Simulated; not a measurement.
hcp Hf was calculated with PBE (plane waves, PAW).

A perfect cell of 2 atoms has -31442.7246 eV. A cell of 36 sites with one atom taken out, atoms relaxed at the host's volume, has -550245.4072 eV. Energies are extrapolated to zero smearing.

Defect cell: Run with plane-wave cutoff 500 eV, 5×5×5 k mesh, Fermi–Dirac smearing 0.1 eV, cell of 36 sites, scalar-relativistic PAW data made under PBE.

Perfect cell: Settings: plane-wave cutoff 500 eV, 15×15×10 k mesh (along the axes of the cell as run), Fermi–Dirac smearing 0.1 eV, scalar-relativistic PAW data made under PBE.

Problem. Work out the vacancy formation energy.

Solution. E_f = E(35) − 35 × E_bulk per atom = -550245.4072 − 35 × (-31442.7246/2) = 2.27 eV. Before relaxation the value is 2.32 eV.

The cell is finite, so the vacancy feels its images.

Note: energies are extrapolated to zero smearing, and mesh and cell size move such values by some hundredths of an eV or more.
